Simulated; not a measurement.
## BSiGeH (H-bridged), triplet: vertical spin and charge gaps

Geometry (PBE0/def2-TZVP stationary point for this spin, not checked as a minimum):

| atom | x (Å) | y (Å) | z (Å) |
| --- | --- | --- | --- |
| B | 0.0000 | 1.3321 | 0.6488 |
| Si | 0.0000 | -0.2406 | 1.7458 |
| Ge | 0.0000 | -0.0871 | -0.7786 |
| H | 0.0000 | -1.3045 | 0.5065 |

Basis cc-pVDZ. Only valence electrons are correlated (noble-gas cores and the filled d shells of p-block atoms frozen). Prefix R: restricted or restricted open-shell reference; prefix U: unrestricted. No spin–orbit coupling is included, and no scalar relativity.

Gaps are energies of the second state less the first, at fixed atoms, for a selection of the levels run; each method lands on the state that its own search finds for that charge and spin.

Unrestricted rows (U, and Kohn–Sham where it breaks symmetry) aren't spin-pure: their determinants' ⟨S²⟩ exceeds S(S+1) by up to 0.10, so they mix in states of higher spin. For open shells CISD is restricted-active-space CI with the open shells as a complete middle space. A value is left out where its run failed or describes another state than the reference as far as symmetry and spin tell, or, spin-broken singlets apart, can't be checked.

Problem. PBE gives 8.760 eV for removing an electron, to the quartet. Estimate what UCCSDT(Q) gives in cc-pVDZ.

Solution. UCCSDT(Q) in cc-pVDZ gives 8.593 eV, so against it PBE is off by 0.167 eV, of which a good part can be the reference's own basis and frozen-core error.

```
  level  gap (eV)  error (meV)  ⟨S²⟩ where 0.1 over S(S+1) (first / second)
    UHF     7.495        -1098                                     2.10 / –
   UMP2     8.633           40                                     2.10 / –
   CISD     8.189         -404                                        – / –
  UCCSD     8.440         -153                                     2.10 / –
BCCD(T)     8.583          -10                                        – / –
 r2SCAN     8.817          224                                        – / –
   PBE0     8.708          115                                        – / –
  B3LYP     8.701          108                                        – / –
 B2PLYP     8.669           76                                        – / –
RPA-PBE     8.727          134                                        – / –
```

In so small a basis the reference is far from its limit while semilocal and hybrid functionals are nearer theirs (RPA and double hybrids share part of the reference's basis error), so the functionals' errors here hold much of the reference's basis and frozen-core error, which can add to them or hide them.

Full CI isn't at hand for all of this; UCCSDT(Q) serves as the reference, and is uncertain by the last step of the cluster series or more. The frozen core follows each run's orbitals, which can shift R against U totals by a few meV for light atoms and by up to 0.1 eV past Ca.

Timing: 117 timed runs behind this (inputs of 4 atoms) needed 2.7 s to 3.5 min of wall time each (median 21 s), on one thread of Arm Neoverse V2. Among them: PBE0/cc-pVDZ (7 runs), 2.7 to 40 s each; B2PLYP/cc-pVDZ (7 runs), 7.5 to 55 s each; PBE/cc-pVDZ (7 runs), 3.4 to 29 s each; BCCD(T)/cc-pVDZ (7 runs), 14 to 73 s each; r2SCAN/cc-pVDZ (7 runs), 12 s to 1.9 min each; CCSDT(Q)/cc-pVDZ (14 runs), 46 s to 3.5 min each. Launch command: `dft run in.yaml --threads 1 --pin off --events-out ev --progress --plain --max-ram 2393MiB`. Each time covers all that its run computed. The hosts were shared, so the times are rough. The program was a development build.
